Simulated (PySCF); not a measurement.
Choosing a molecule for a target property.

All species are isolated and taken at one optimised geometry, non-relativistic unless stated; the electronic structure was computed with PySCF and density fitting.

Question: Wanted: lowest triplet excitation (Tamm–Dancoff) between 3 eV and 3.9 eV (TDA PBE0/def2-SVPD) and dipole moment above 0.6 D (PBE0/def2-SVPD), at GFN2-xTB geometries. Which candidate meets both?
A. `C=C1C(=O)C=CC1=O`
B. `[C-]#[N+]C=C`
C. `C#C[C@@H]1C=COC1=O`
D. `O=C1C=CC(=O)C=C1`

Answer: B. Computed values:
```csv
species,lowest triplet excitation (Tamm–Dancoff),dipole moment
O=C1C=CC(=O)C=C1,2.03 eV,0.00 D
C=C1C(=O)C=CC1=O,2.53 eV,1.14 D
[C-]#[N+]C=C,3.77 eV,3.53 D
C#C[C@@H]1C=COC1=O,4.03 eV,3.85 D
```

Question: Wanted: lowest singlet excitation below 2.7 eV (TDDFT PBE0/def2-SVPD) and HOMO–LUMO gap below 6.75 eV (PBE0/def2-SVPD), at GFN2-xTB geometries. Which candidate meets both?
A. `[C-]#[N+]C=C`
B. `O=C1C=CC(=O)C=C1`
C. `C#C[C@@H]1C=COC1=O`
D. `C=C1C(=O)C=CC1=O`

Answer: B. Computed values:
```csv
species,lowest singlet excitation,HOMO–LUMO gap
O=C1C=CC(=O)C=C1,2.51 eV,4.23 eV
C=C1C(=O)C=CC1=O,2.98 eV,4.71 eV
C#C[C@@H]1C=COC1=O,5.34 eV,6.69 eV
[C-]#[N+]C=C,6.27 eV,6.81 eV
```

Cost: 4 timed runs behind this (TDDFT PBE0/def2-SVPD; inputs of 7 to 12 atoms) needed 4.4 to 57 s of wall time each, on one thread of Arm Neoverse N1 or Arm Neoverse V2 (where recorded). Some hosts were shared with other jobs, which can slow a run.
